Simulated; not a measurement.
**CH3MgO: ladder of basis sets in Python**

How does the energy of CH3MgO converge with the basis? Wanted for CH3MgO: a ladder of basis sets. SMILES: C[O][Mg].

Program: an electronic-structure code through its Python package. The levels of theory stand in the script. These are calculated values, not measurements.

### Step 1. Starting point

Bond lengths: C1–O2 1.459 Å, O2–Mg3 2.026 Å, C1–H4 1.065 Å, C1–H5 1.078 Å, C1–H6 1.100 Å. Angles: C1–O2–Mg3 105.9°, O2–C1–H4 108.2°, O2–C1–H5 107.2°, O2–C1–H6 104.9°, H4–C1–H5 108.9°, H4–C1–H6 113.8°, H5–C1–H6 113.4°.

ch3mgo.xyz, read by the script:

```xyz
6

C     0.50930   -0.17780    0.03920
O    -0.30600    0.92990   -0.44790
Mg   -2.22870    0.41120   -0.07450
H     0.24690   -1.05080   -0.51060
H     1.53810    0.06850   -0.16600
H     0.28240   -0.24510    1.11360
```

### Step 2. The script

The input, basis_ch3mgo.py:

```python
"""How the energy of CH3MgO converges with the basis."""

import argparse
import warnings

import dft

parser = argparse.ArgumentParser(description="How the energy of CH3MgO converges with the basis.")
parser.add_argument("--functional", required=True, help="exchange-correlation functional")
args = parser.parse_args()


def main() -> None:
    warnings.simplefilter("ignore", dft.DeckWarning)

    geometry = dft.Crystal.molecule_from_extxyz("ch3mgo.xyz")

    model = (
        geometry.calculation()
        .functional(args.functional)
        .spin("collinear", total=1)
    )

    energies = {}
    for basis in ["cc-pVDZ", "cc-pVTZ"]:
        data = model.basis(gaussian=basis).run().report
        size = data["n_frozen"] + data["n_occupied"][0] + data["n_virtual"][0]
        energies[basis] = (data["reference_energy_ev"] / 27.211386246, data["free_energy_ev"] / 27.211386246)
        print(f"{basis:14s} {size:4d} orbitals  reference {energies[basis][0]:14.6f} Ha  total {energies[basis][1]:14.6f} Ha")

    last = energies["cc-pVTZ"][1]
    for basis, (_, total) in energies.items():
        print(f"{basis:14s} lies {27.211386 * (total - last):9.4f} eV above cc-pVTZ")


if __name__ == "__main__":
    main()
```

### Step 3. What the engine is handed

The package turns the script's settings into the engine's input (first run):

```yaml
crystal:
  periodic: [false, false, false]
  atoms:
    - { symbol: C, position_ang: [0.5093, -0.1778, 0.0392] }
    - { symbol: O, position_ang: [-0.306, 0.9299, -0.4479] }
    - { symbol: Mg, position_ang: [-2.2287, 0.4112, -0.0745] }
    - { symbol: H, position_ang: [0.2469, -1.0508, -0.5106] }
    - { symbol: H, position_ang: [1.5381, 0.0685, -0.166] }
    - { symbol: H, position_ang: [0.2824, -0.2451, 1.1136] }
basis:
  gaussian:
    orbitals: cc-pVDZ
hamiltonian:
  xc: pbe0
magnetization:
  spin_polarized: true
  initial_magnetization: 1.0
```

### Step 4. Running it

The run is started by

```
$ python basis_ch3mgo.py --functional PBE0
```

Log:

```text
cc-pVDZ          61 orbitals  reference    -314.950431 Ha  total    -314.950431 Ha
cc-pVTZ         136 orbitals  reference    -314.997222 Ha  total    -314.997222 Ha
cc-pVDZ        lies    1.2733 eV above cc-pVTZ
cc-pVTZ        lies    0.0000 eV above cc-pVTZ
```

Wall time 4.5 s (1 thread of Intel Xeon 6975P-C (Granite Rapids), shared host); peak memory 0.33 GiB.

### Step 5. Inputs of later runs

The engine's inputs for the other runs:

Run 2, against run 1:

```diff
@@ -12 +12 @@
-    orbitals: cc-pVDZ
+    orbitals: cc-pVTZ
```

### Step 6. The engine's runs

From the records of these 2 runs:

```tsv
run	basis	energy (eV)	<S²>	SCF cycles	CPU time (s)
1	cc-pVDZ	-8570.2378	0.75	20	1.7
2	cc-pVTZ	-8571.5111	0.75	18	2.4
```

### Step 7. Outcome

| quantity | value |
| --- | --- |
| runs compared | 2 |

What this shows: Against cc-pVDZ: cc-pVTZ -46.8 mHa. The last step alone is -46.79 mHa, and the time grows from 1.7 to 2.4 s. Reading the output:
- Total energies depend on the basis set; only differences at equal settings carry meaning.
- The geometry is a force-field or estimated start, not a minimum of this method, and the last set is no limit.
- The species is open-shell (spin multiplicity 2).
